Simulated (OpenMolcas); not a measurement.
# CH (SMILES [CH]): levels of theory compared

Wanted: a comparison of 6 runs (ROHF/6-31G*, UHF/6-31G*, UB3LYP/6-31G*, UPBE/6-31G*, UPBE0/6-31G*, USVWN5/6-31G*) of CH. 

The results are computed with OpenMolcas 26.06.

## Step 1: Starting point

The species is CH (2 atoms), meant as a doublet with charge 0. As SMILES, `[CH]`. The C1–H2 distance was set to 1.684 Å, away from the relaxed value.

## Step 2: The energy at ROHF/6-31G(d) (spherical functions) (run 1)

Contents of input.xyz:

```xyz
2

C      0.000000     0.000000    -0.565300
H      0.000000     0.000000     1.118400
```

Contents of step1.inp:

```
&gateway
 baslib=$CurrDir
 coord=input.xyz
 basis=6-31Gs
 group=NoSym

&seward

&scf
 uhf
 spin=2
 prorbitals=1 1

&rasscf
 fileorb=$Project.UnaOrb
 spin=2
 nactel=1 0 0
 inactive=3
 ras2=1
 outorbitals=Canonical
 orblisting=Nothing
```

The basis set 6-31G* is read from a file made from the Basis Set Exchange's data (not shown).

Launch:

```sh
export MOLCAS_MEM=1860
pymolcas step1.inp > step1.log
```

Log:

```text
--- Start Module: gateway ---
[...]
--- Stop Module: gateway /rc=_RC_ALL_IS_WELL_ ---
[...]
      Basis functions           16
[...]
--- Start Module: scf ---
[...]
       Convergence after  26 Iterations
[...]
::    Total SCF energy                                -38.1984343234
[...]
      Total spin, S                                     0.6813028764
[...]
--- Stop Module: scf /rc=_RC_ALL_IS_WELL_ ---
--- Start Module: rasscf ---
[...]
      Number of active orbitals                  1
[...]
      Spin quantum number                      0.5
[...]
      Active orbitals                            1
[...]
      Number of CSFs                             1
[...]
      Number of root(s) required                 1
[...]
      Convergence after  9 iterations
[...]
      printout of CI-coefficients larger than  0.05 for root  1
      energy=     -38.184450
      conf/sym  1     Coeff  Weight
             1  u   1.00000 1.00000
      Natural orbitals and occupation numbers for root  1
      sym 1:   1.000000
      ************************************************************************************************************************
      *                                                    Final results                                                     *
[...]
::    RASSCF root number  1 Total energy:    -38.18444983
[...]
      Total electronic charge=    7.000000
      Total            charge=   -0.000000
[...]
      Dipole Moment (debye):
      Origin of the operator (angstrom)=    0.0000    0.0000   -0.4348
                   X= -2.2134E-13               Y= -1.2734E-14               Z=  1.2705E-01           Total=  1.2705E-01
      Quadrupole Moment (debye*angstrom):
[...]
--- Stop Module: rasscf /rc=_RC_ALL_IS_WELL_ ---
[...]
```

Run time: 2.7 s. Hardware: 1 thread of Arm Neoverse V1, shared host; peak memory 0.37 GiB.

## Step 3: A single-point energy at UHF/6-31G(d) (spherical functions) (run 2)

input.xyz is that of step 2.

Contents of run.inp:

```
&GATEWAY
 BASLIB=$CurrDir
 COORD=input.xyz
 BASIS=6-31Gs
 GROUP=NoSym

&SEWARD

&SCF
 UHF
 SPIN=2
 THRESHOLDS=1e-10 1e-07 1e-07 1e-05
 PRORBITALS=1 1
```

The basis set 6-31G* is read from a file made from the Basis Set Exchange's data (not shown).

Launch:

```sh
export MOLCAS_MEM=1860
pymolcas run.inp > run.log
```

Log:

```text
--- Start Module: gateway ---
[...]
--- Stop Module: gateway /rc=_RC_ALL_IS_WELL_ ---
--- Start Module: seward ---
[...]
      Basis functions           16
--- Stop Module: seward /rc=_RC_ALL_IS_WELL_ ---
--- Start Module: scf ---
[...]
       Convergence after  28 Iterations
[...]
::    Total SCF energy                                -38.1984343234
[...]
      Total spin, S                                     0.6813029231
[...]
      Total electronic charge=    7.000000
      Total            charge=   -0.000000
[...]
      Dipole Moment (debye):
      Origin of the operator (angstrom)=    0.0000    0.0000   -0.4348
                   X= -2.6864E-17               Y= -2.2245E-16               Z=  1.5240E-01           Total=  1.5240E-01
      Quadrupole Moment (debye*angstrom):
[...]
--- Stop Module: scf /rc=_RC_ALL_IS_WELL_ ---
[...]
```

It took 2.1 s on 1 thread of Arm Neoverse V1, shared host; peak memory 0.37 GiB.

## Step 4: A single-point energy at UB3LYP/6-31G(d) (spherical functions) (run 3)

input.xyz is that of step 3.

Contents of run.inp:

```
* CH Kohn-Sham DFT
>>> EXPORT MOLCAS_PRINT=2

&GATEWAY
  BasLib = $CurrDir
  Coord = input.xyz
  Basis = 6-31Gs
  Group = NoSym

&SEWARD
  GridInput
  Grid=UltraFine
  End of Grid

&SCF
  UHF
  Spin = 2
  KSDFT = B3LYP
  Thresholds = 1e-10 1e-07 1e-07 1e-05
  PrOrbitals = 1 1
```

The basis set 6-31G* is read from a file made from the Basis Set Exchange's data (not shown).

Launch:

```sh
export MOLCAS_MEM=1860
pymolcas run.inp > run.log
```

Log:

```text
--- Start Module: gateway ---
[...]
--- Stop Module: gateway /rc=_RC_ALL_IS_WELL_ ---
--- Start Module: seward ---
[...]
      Basis functions           16
--- Stop Module: seward /rc=_RC_ALL_IS_WELL_ ---
--- Start Module: scf ---
[...]
       Convergence after  12 Iterations
[...]
::    Total KS-DFT energy                             -38.4175850325
[...]
      Total spin, S                                     0.5062285930
[...]
      Total electronic charge=    7.000000
      Total            charge=   -0.000000
[...]
      Dipole Moment (debye):
      Origin of the operator (angstrom)=    0.0000    0.0000   -0.4348
                   X= -1.7966E-16               Y=  1.5210E-16               Z=  1.6866E-01           Total=  1.6866E-01
      Quadrupole Moment (debye*angstrom):
[...]
--- Stop Module: scf /rc=_RC_ALL_IS_WELL_ ---
[...]
```

It took 4.2 s on 1 thread of Arm Neoverse V1, shared host; peak memory 0.37 GiB.

Runs 4 to 5 aren't shown in full; the table further down has their settings and results.

## Step 5: The energy at USVWN5/6-31G(d) (spherical functions) (run 6)

input.xyz is that of step 4.

Contents of run.inp:

```
* CH Kohn-Sham DFT

&GATEWAY
  BasLib=$CurrDir
  Coord=input.xyz
  Basis=6-31Gs
  Group=NoSym

&SEWARD
  GridInput
  Grid=UltraFine
  End of Grid

&SCF
  UHF
  Spin=2
  KSDFT=SVWN5
  Thresholds=1e-10 1e-07 1e-07 1e-05
  PrOrbitals=1 1
```

The basis set 6-31G* is read from a file made from the Basis Set Exchange's data (not shown).

Launch:

```sh
export MOLCAS_MEM=1860
pymolcas run.inp > run.log
```

Log:

```text
--- Start Module: gateway ---
[...]
--- Stop Module: gateway /rc=_RC_ALL_IS_WELL_ ---
--- Start Module: seward ---
[...]
      Basis functions           16
--- Stop Module: seward /rc=_RC_ALL_IS_WELL_ ---
--- Start Module: scf ---
[...]
       Convergence after  12 Iterations
[...]
::    Total KS-DFT energy                             -38.0171213154
[...]
      Total spin, S                                     0.5055414787
[...]
      Total electronic charge=    7.000000
      Total            charge=   -0.000000
[...]
      Dipole Moment (debye):
      Origin of the operator (angstrom)=    0.0000    0.0000   -0.4348
                   X= -2.5661E-16               Y=  6.4208E-16               Z=  2.9135E-01           Total=  2.9135E-01
      Quadrupole Moment (debye*angstrom):
[...]
--- Stop Module: scf /rc=_RC_ALL_IS_WELL_ ---
[...]
```

It took 3.3 s on 1 thread of Arm Neoverse V1, shared host; peak memory 0.37 GiB.

## Step 6: Overview of the runs

| run | level | SCF convergence threshold | integration grid | energy (Eh) | dipole moment (D) | wall time |
| --- | --- | --- | --- | --- | --- | --- |
| 1 | ROHF/6-31G* (spherical functions) | – | – | -38.184450 | 0.13 | 2.7 s |
| 2 | UHF/6-31G* (spherical functions) | 1e-10 | – | -38.198434 | 0.15 | 2.1 s |
| 3 | UB3LYP/6-31G* (spherical functions) | 1e-10 | UltraFine | -38.417585 | 0.17 | 4.2 s |
| 4 | UPBE/6-31G* (spherical functions) | 1e-10 | UltraFine | -38.356643 | 0.18 | 27 s |
| 5 | UPBE0/6-31G* (spherical functions) | 1e-10 | UltraFine | -38.358226 | 0.22 | 3.9 s |
| 6 | USVWN5/6-31G* (spherical functions) | 1e-10 | UltraFine | -38.017121 | 0.29 | 3.3 s |

## Step 7: Outcome

| quantity | value |
| --- | --- |
| run 6: total energy | -38.01712 Eh |
| run 6: dipole moment | 0.29 D |
| run 6: HOMO energy (highest over α and β) | -5.67 eV |
| run 6: LUMO energy (lowest over α and β) | -5.58 eV |
| run 6: ⟨S²⟩ | 0.761 |

In words: The dipole moment runs from 0.13 D (ROHF/6-31G*) to 0.29 D (USVWN5/6-31G*). Totals of different functionals can't be ranked against each other. Spin contamination of the reference: run 2 ⟨S²⟩ = 1.15. All runs together took 43 s, the longest 27 s.
